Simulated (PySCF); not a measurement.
Geometries of 5 isomers of C3H5FO, from PBE0-D3(BJ)/def2-SVP geometry optimisation, gas phase (PySCF). One conformer each, no zero-point energy, no frequencies.

Task: Which isomer lies lowest at this level?
A.
```xyz
10
angstrom
O      0.276   -0.989   -1.433
C     -0.171   -0.745   -0.152
C     -0.863    0.560    0.168
C      0.527    0.305    0.647
F      1.534    0.939   -0.023
H      1.084   -0.474   -1.556
H     -0.513   -1.648    0.366
H     -1.680    0.584    0.894
H     -0.955    1.258   -0.670
H      0.759    0.180    1.709
```
B.
```xyz
10
angstrom
C     -1.052   -0.271    0.413
C      0.123   -0.234   -0.557
C      1.251    0.637   -0.096
O      1.792    1.516   -0.673
F      1.641    0.299    1.147
H     -1.838   -0.940    0.036
H     -1.495    0.728    0.541
H     -0.737   -0.634    1.401
H     -0.175    0.125   -1.552
H      0.538   -1.249   -0.682
```
C.
```xyz
10
angstrom
C     -0.808   -0.342    0.438
O     -0.037    0.823    0.507
C      1.056    0.878   -0.271
C      1.500   -0.067   -1.107
F      2.610    0.148   -1.823
H     -1.655   -0.213    1.123
H     -1.192   -0.512   -0.585
H     -0.225   -1.230    0.745
H      1.603    1.819   -0.170
H      1.044   -1.041   -1.292
```
D.
```xyz
10
angstrom
C      1.060    0.490    0.153
C     -0.410    0.363   -0.163
F     -1.170    1.119    0.698
C     -0.902   -1.070   -0.089
O     -0.328   -1.995   -0.592
H      1.256    0.183    1.191
H      1.396    1.528    0.021
H      1.631   -0.166   -0.519
H     -0.614    0.715   -1.194
H     -1.867   -1.186    0.470
```
E.
```xyz
10
angstrom
F     -0.756    0.829   -1.541
C     -0.641    0.430   -0.243
C      0.737    0.611    0.390
O      0.801   -0.774    0.724
C     -0.378   -1.058   -0.023
H     -1.483    0.851    0.329
H      1.496    0.912   -0.355
H      0.811    1.265    1.275
H     -0.173   -1.585   -0.973
H     -1.123   -1.627    0.558
```

Result: B. That is `FC(CC)=O` (propanoyl fluoride), 22.7 kcal/mol below the next.

```csv
SMILES,atoms numbered as above,E (Eh),relative (kcal/mol),relative (kJ/mol),dipole (D)
CCC(=O)F,[CH3:1][CH2:2][C:3](=[O:4])[F:5],-291.88162,0.0,0.0,2.94
C[C@H](F)C=O,[CH3:1][C@H:2]([F:3])[CH:4]=[O:5],-291.84547,22.7,94.9,1.23
O[C@@H]1C[C@@H]1F,[OH:1][C@@H:2]1[CH2:3][C@@H:4]1[F:5],-291.81487,41.9,175.2,1.59
FC1COC1,[F:1][CH:2]1[CH2:3][O:4][CH2:5]1,-291.81333,42.9,179.3,1.22
CO/C=C/F,[CH3:1][O:2]/[CH:3]=[CH:4]/[F:5],-291.80882,45.7,191.1,2.03
```

As drawn, the lowest has a C=O bond, which the highest lacks; the highest has a C=C bond outside aromatic rings, which the lowest lacks.

Timing: 5 timed runs behind this (PBE0-D3(BJ)/def2-SVP geometry optimisation; inputs of 10 atoms) needed 12 to 29 s of wall time each (median 26 s), on one thread of Arm Neoverse V1 or Intel Xeon 6975P-C (where recorded). Some hosts were shared with other jobs.
